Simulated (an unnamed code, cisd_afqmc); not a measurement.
System: C₂H₂F, charge 0, doublet. C2H2F (SMILES [CH]=CF, doublet).
B3LYP-D3(BJ)/def2-TZVP minimum from the unnamed code:
```xyz
5

C      0.0300     0.3889     0.0008
C      1.2398    -0.0873    -0.0066
F     -1.0719    -0.3912     0.0045
H     -0.2254     1.4461     0.0047
H      2.2534     0.2654    -0.0109
```
Charge 0, spin multiplicity 2.

Atomisation energy term by term, kcal/mol (programs: unnamed code, cisd_afqmc). Open shells are spin-unrestricted; no spin-orbit coupling. Correlated methods leave the cores frozen. Rows without X2C or -DK are non-relativistic. AFQMC/CISD: phaseless, guided by CISD from CCSD amplitudes; bars are statistical, one sigma. Outlying blocks are dropped, and bars are widened where a walk drifts. Over all cases where full CI ran beside it in this data, AFQMC minus full CI had a median of +0.1 mEh and passed +0.4 mEh in a tenth of the cases. CBS(X,Y): correlation extrapolated as X^-3, Hartree-Fock from the larger set (Q,5: extrapolated as (X+1)exp(-9√X)). A bracket is a step between two methods taken in the basis named. '+ core + X2C': CCSD(T) terms for core correlation (cc-pwCVTZ) and scalar relativity (cc-pVTZ-DK). Where a partner has so few electrons that a lower coupled-cluster level is exact, that level stands in. The UHF reference of C2H2F ([CH]=CF, doublet) is spin-contaminated (<S^2> up to 0.18 over the pure value in the sets run).

| term | basis | kcal/mol |
|---|---|---|
| Hartree-Fock | CBS(cc-pVQZ,cc-pV5Z) | 324.53 |
| CCSD correlation | CBS(cc-pVQZ,cc-pV5Z) | 115.14 |
| (T) | CBS(cc-pVQZ,cc-pV5Z) | 9.50 |
| CCSDT(Q) - CCSD(T) | cc-pVDZ | 0.97 |
| core correlation | cc-pwCVTZ | 2.16 |
| scalar relativity | X2C, cc-pVTZ-DK | -0.48 |
| minus zero-point energy | B3LYP-D3(BJ)/def2-TZVP, harmonic | -18.83 |
| sum: D0 |  | 433.0 |

The step beyond CCSD(T) by other levels: AFQMC/CISD in cc-pVDZ 0.81 ± 0.27 kcal/mol.
